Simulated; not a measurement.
Input for the program: U-CCSD(T)/cc-pV(T+d)Z on P2, a point of a bond scan (R = 1.889 Å). Files ending in .json are basis or fitting sets from the Basis Set Exchange.

Input:
```yaml
crystal:
  periodic: [false, false, false]
  atoms:
    - {symbol: P, position_ang: [-0.00000000, -0.00000000, -0.94474718]}
    - {symbol: P, position_ang: [0.00000000, 0.00000000, 0.94474718]}
basis:
  gaussian:
    orbitals: cc-pV_T+d_Z.json
correlation: {method: ccsd_t, electrons: outside_noble_gas}
scf: {omitted_lower_state_checks: [cluster_reference]}
magnetization: {spin_polarized: true, initial_magnetization: 0}
```

Problem. Predict the final total energy.

Solution. -681.8084 hartree (reference determinant -681.5003, T1 diagnostic 0.096). Its determinant has ⟨S²⟩ = 0.68, a mixture of spin states.
